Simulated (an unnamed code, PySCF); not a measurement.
Noncovalent pair: H2O (SMILES O) (first 3 atoms) with ClF (SMILES FCl); geometry from B3LYP-D3(BJ)/def2-TZVP, rigid monomers moved along the line of their centres of mass till O1···Cl5 is 2.20 Å.
(charge 0, multiplicity 1):
```xyz
5

O     -0.32912     0.46415     0.02711
H     -0.71489    -0.33334    -0.35451
H      0.54676     0.55023    -0.36768
F      0.34902    -0.44964     3.73015
Cl     0.04566    -0.03976     2.13985
```

Interaction energies are E(AB) − E(A) − E(B) at the monomers' geometry in the complex; basis-set methods are counterpoise corrected.

Frozen-core correlation. CBS: X⁻³ extrapolation of the correlation energy, Hartree–Fock from the larger set.

The values were computed with the unnamed code (Gaussian basis) for Hartree–Fock, density functionals and correlated methods; PySCF for the dispersion terms. Each number belongs to the level named beside it.

PBE/def2-TZVPPD gives -6.86 kcal/mol for the interaction energy.

### Question
Predict the shift from PBE, with its sign, for: PBE-D3(BJ)/def2-TZVPPD, r2SCAN/def2-TZVPPD, PBE0/def2-TZVPPD, wB97M-V/def2-TZVPPD, MP2/CBS(aug-cc-pV(T+d)Z, aug-cc-pV(Q+d)Z), MP2/CBS(aug-cc-pV(T+d)Z, aug-cc-pV(Q+d)Z) + ΔCCSD(T)/aug-cc-pV(T+d)Z.

### Answer
PBE-D3(BJ)/def2-TZVPPD -0.68; r2SCAN/def2-TZVPPD -0.54; PBE0/def2-TZVPPD 1.42; wB97M-V/def2-TZVPPD 2.95; MP2/CBS(aug-cc-pV(T+d)Z, aug-cc-pV(Q+d)Z) 2.45; MP2/CBS(aug-cc-pV(T+d)Z, aug-cc-pV(Q+d)Z) + ΔCCSD(T)/aug-cc-pV(T+d)Z 3.80 kcal/mol. 4 of 6 lie above PBE; the widest gap is to MP2/CBS(aug-cc-pV(T+d)Z, aug-cc-pV(Q+d)Z) + ΔCCSD(T)/aug-cc-pV(T+d)Z.

The unnamed code is a quantum-chemistry and plane-wave program.
